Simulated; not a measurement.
Breaking the C1–H3 bond in C2H4 (SMILES C=C) (multiplicity 1 held, fragments rigid). Energies count from the point at 1.083 Å.
Geometry at that point (charge 0, multiplicity 1):
```xyz
6

C     -0.662    -0.005    -0.018
C      0.662     0.005     0.018
H     -1.239     0.912    -0.008
H     -1.224    -0.930    -0.061
H      1.239    -0.912     0.008
H      1.224     0.930     0.061
```

Signs of static correlation in cc-pVDZ, with CASSCF(2,2), from runs.

| R (Å) | T1 of restricted CCSD | ⟨S²⟩ of UHF | largest double amplitude of restricted CCSD | weight of the CASSCF reference in MRCISD | CASSCF natural occupations |
|---|---|---|---|---|---|
| 0.867 | 0.010 | 0.000 | 0.136 | 0.906 | 1.99 0.01 |
| 0.975 | 0.010 | 0.000 | 0.135 | 0.905 | 1.99 0.01 |
| 1.083 | 0.010 | 0.000 | 0.135 | 0.905 | 1.98 0.02 |
| 1.192 | 0.010 | 0.000 | 0.135 | 0.905 | 1.98 0.02 |
| 1.300 | 0.010 | 0.000 | 0.135 | 0.904 | 1.97 0.03 |
| 1.463 | 0.011 | 0.000 | 0.135 | 0.904 | 1.95 0.05 |
| 1.625 | 0.012 | 0.159 | 0.135 | 0.903 | 1.91 0.09 |
| 1.896 | 0.017 | (withheld) | 0.207 | 0.903 | 1.83 0.17 |
| 2.167 | 0.023 | 1.024 | 0.310 | 0.903 | 1.71 0.29 |
| 2.492 | (withheld) | 1.155 | 0.442 | 0.902 | 1.53 0.47 |
| 2.925 | 0.048 | 1.214 | 0.610 | 0.902 | 1.31 0.69 |
| 3.467 | 0.061 | 1.232 | 0.768 | 0.902 | 1.14 0.86 |

Problem. What belongs in the gaps?

Solution. 
- 1.896, ⟨S²⟩ of UHF: 0.756
- 2.492, T1 of restricted CCSD: 0.034

Doubts at one or more of the structures used: a restricted determinant that unrestricted orbitals would lower (R-CCSD(T)/cc-pVDZ); other coupled-cluster roots lie near (R-CCSD(T)/cc-pVDZ); T1 above 0.05 (R-CCSD(T)/cc-pVDZ, U-CCSD(T)/cc-pVDZ); a spin-contaminated determinant (U-CCSD(T)/cc-pVDZ); the program's own flag: large difference (U-CCSD(T)/cc-pVDZ).
